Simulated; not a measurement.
Compare A (`C1CSCO1`) with its isomer B (`OC1CCS1`).

Computed with an electronic-structure code on PBE0-D4/def2-TZVP structures; ΔE is electronic, products minus reactants. CCSD(T)/CBS adds triple-zeta CCSD(T) − MP2 to the extrapolated MP2 energy (def2 sets, frozen cores). Functionals use def2-TZVPP. B3LYP here is the variant with VWN-RPA as its local correlation; programs differ in this. Each species was taken in one conformer, which may not be the lowest.

A:

```xyz
11

C    -0.5294    0.5118   -0.6757
C     0.2136   -0.7869   -0.9467
S     1.1900   -1.0602    0.5553
C     0.2172    0.2229    1.4493
O    -0.9095    0.5006    0.6804
H    -1.4412    0.6024   -1.2681
H     0.1229    1.3711   -0.8850
H     0.8734   -0.7036   -1.8106
H    -0.4781   -1.6168   -1.0965
H    -0.1046   -0.1533    2.4198
H     0.8458    1.1120    1.5778
```

B:

```xyz
11

O     0.395   -1.749    0.535
C    -0.536   -0.739    0.293
C    -0.048    0.151   -0.848
C     0.479    1.294    0.025
S    -0.473    0.685    1.464
H     0.173   -2.187    1.361
H    -1.547   -1.145    0.195
H    -0.886    0.480   -1.465
H     0.690   -0.342   -1.483
H     0.200    2.300   -0.286
H     1.552    1.251    0.209
```

**Question.** Which isomer does CCSD(T)/CBS put lower? Give the gap. (An estimate is asked.)

**Answer.** The calculation gave: A, by 17.0 kJ/mol.

**Question.** Give E(B) − E(A) in kJ/mol with B3LYP-D4, B2PLYP, CCSD/def2-TZVPP, B3LYP, ωB97M-V, r2SCAN-D4, PBE-D4. (An estimate is asked.)

**Answer.** The program gave: B3LYP-D4 21.3, B2PLYP 20.2, CCSD/def2-TZVPP 19.3, B3LYP 20.7, ωB97M-V 17.5, r2SCAN-D4 21.5, PBE-D4 16.0. None reverses the order clearly.

Largest T1 diagnostic: 0.012.

In def2-TZVPP, CCSD(T) changes the Hartree–Fock value by −9.3 kJ/mol (the triples alone add −0.5 kJ/mol) and MP2 changes it by −11.8 kJ/mol.

Wall times of runs on species here (11 atoms): PBE-D4/def2-TZVPP single point (2 runs), 2.4 to 4 s each; r2SCAN-D4/def2-TZVPP single point (2 runs), 4.9 to 8.5 s each; B3LYP-D4/def2-TZVPP single point (2 runs), 4.6 to 9.5 s each; wB97M-V/def2-TZVPP single point (2 runs), 11 to 14 s each; PBE0-D4/def2-TZVP relaxation (2 runs), 27 to 33 s each; CCSD(T)/def2-TZVPP single point (2 runs), 2.5 to 3.2 min each. They ran on 4 threads of Arm Neoverse V1. The hosts were shared, and the program was a development build.
